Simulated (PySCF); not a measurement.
One of the candidates below gave these computed data.

All candidates are C2H2ClF.

| technique | computed result |
| --- | --- |
| Dipole | 0.17 D [CAM-B3LYP/def2-SVPD] |
| Rotational structure | rotational constants A, B, C: 55.190, 2.484, 2.377 GHz [GFN2-xTB] |
| Polarisability | 40.0 au [CAM-B3LYP/def2-SVPD] |
| Triplet | lowest triplet excitation (Tamm–Dancoff): 4.09 eV [TDA CAM-B3LYP/def2-SVPD] |
| UV, first state | lowest singlet excitation: 6.43 eV (193 nm, f = 0.004) [TDDFT CAM-B3LYP/def2-SVPD] |
| UV, strongest line | among the 8 lowest singlet transitions: S2 at 6.81 eV (182 nm, f = 0.278) [TDDFT CAM-B3LYP/def2-SVPD] |

Gas-phase values; electronic properties from PySCF, density fitting. Levels stand in brackets. Geometry: GFN2-xTB; no solvent, vibrations or thermal averaging.

Question: Which candidate is it?
A. `C=C(F)Cl` (1-chloro-1-fluoroethylene)
B. `F/C=C/Cl` (trans-1-chloro-2-fluoroethylene)
C. `F/C=C\Cl` (cis-1-chloro-2-fluoroethylene)

Answer: B. It is `F/C=C/Cl`. Numbering: `[F:1]/[CH:2]=[CH:3]/[Cl:4]`. Its formula, C2H2ClF, gives 1 degree of unsaturation: 0 rings and 1 π bond in the structure found. The optimised geometry has point group Cs and is an asymmetric top.

The others, at the same levels:
- `F/C=C\Cl` fails: its computed strongest line among the 8 lowest singlet transitions is S2 at 7.13 eV (174 nm, f = 0.335) (against S2 at 6.81 eV), rotational constant A is 16.761 GHz (against 55.190 GHz) and smallest rotational constant is 3.017 GHz (against 2.377 GHz).
- `C=C(F)Cl` fails: its computed lowest singlet excitation is 6.85 eV (181 nm, f = 0.000) (against 6.43 eV), lowest triplet excitation (Tamm–Dancoff) is 4.31 eV (against 4.09 eV) and strongest line among the 8 lowest singlet transitions is S2 at 7.12 eV (174 nm, f = 0.347) (against S2 at 6.81 eV).

Cost: 3 timed runs behind this (TDDFT CAM-B3LYP/def2-SVPD; inputs of 6 atoms) took 4.5 to 6.4 s of wall time each, on one thread (processor not recorded).
